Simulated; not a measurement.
1T (CdI2-type) VS₂, treated with r²SCAN+rVV10 (plane waves, PAW).

Run with plane-wave cutoff 500 eV, 18×18×8 k mesh (along the axes of the cell as run), Fermi–Dirac smearing 0.05 eV, spin-polarised start, scalar-relativistic PAW data made under PBE.

Computed at the level's own relaxed cell.

**Question.** Predict the equilibrium volume per atom.

**Answer.** 
- equilibrium volume per atom: 17.59 Å³/atom

The run finds no gap.

Note: the magnetic order was assumed, not searched for or taken from measurement; the relaxation could not lower the start's symmetry, so the cell can be a saddle point above a distorted one.

Static lattice: no zero-point or thermal effects.

It cost very roughly 7 core-minutes of CPU time.
